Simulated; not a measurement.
We consider antifluorite Na2Se, described by HSE06+SOC (plane waves, PAW).

From the output:

```
WARN output.stress: scf.exx.energy_threshold = 1e-6 eV is looser than the 3e-8 eV advised for a stress under a hybrid functional (1e-8 eV for each atom of the …
Crystal: 3 atoms, lattice volume = 79.415 Å³
Basis set: ecut = 460 eV, 1807 PW (Γ), exchange–correlation on 72×72×72 points (8 copies of the dense FFT grid, shifted against one another)
Bands: 42, of which v1, the nominal top of the filled ones, is band 34 counted from 1 (33 counted from 0)
Symmetry: 48 space group operations + 48 with time reversal
k-points: 16 of 216
Initial density: superposition of atomic densities (chi_scale 0.1, normalization cell, long waves kept (reshape's long-wave potential 0.00 eV rms))
Crystal: 3 atoms, lattice volume = 79.415 Å³
Initial density: handed on by an earlier stage of this run
Crystal: 3 atoms, lattice volume = 79.415 Å³
SCF 3 converged in 6 iterations: F = -8446.344220 eV  dr2 = 1.47e-11
Free energy (F): -8446.344220 eV
Internal energy: -8446.344220 eV  (E = F + TS)
E sigma→0 (E₀):  -8446.344220 eV
Fermi energy:    3.537765 eV
--- Forces (eV/Å), atoms counted from 1 ---
  atom   1  Na     0.00000000     0.00000000    -0.00000000
  atom   2  Na    -0.00000000     0.00000000     0.00000000
  atom   3  Se     0.00000000    -0.00000000     0.00000000
--- Stress (GPa, compression-positive) ---
       -0.243102      -0.000000       0.000000
       -0.000000      -0.243102      -0.000000
        0.000000      -0.000000      -0.243102
  P = ⅓ Tr σ = -0.2431 GPa (-2.431 kbar)
```

**Question.** Write an input file that could have produced this run (the log leaves some choices open).

**Answer.** Several could match; the one computed here: 
Input:
```yaml
crystal:
  lattice:
    - [0.0, 3.4116, 3.4116]
    - [3.4116, 0.0, 3.4116]
    - [3.4116, 3.4116, 0.0]
  atoms:
    - { symbol: Na, position: [0.25, 0.25, 0.25] }
    - { symbol: Na, position: [0.75, 0.75, 0.75] }
    - { symbol: Se, position: [0.0, 0.0, 0.0] }
basis:
  ecutwfc: 460
  ecutrho_ratio: 4
  xc_grid: 2
kpoints:
  mp_grid: { grid: [6, 6, 6] }
hamiltonian:
  xc: hse06
  dispersion: none
  pseudopotentials: { kind: paw }
scf:
  occupations: { method: fermi_dirac, width: 0.01 }
  convergence: { dr2_threshold: 0.0000000003 }
output:
  forces: true
  stress: true
  eigenvalues: true
magnetization:
  noncollinear: true
  spin_orbit: true
```

The PAW data were made under PBE.

Note: cell and atoms aren't relaxed at this level (pressure -0.2 GPa).
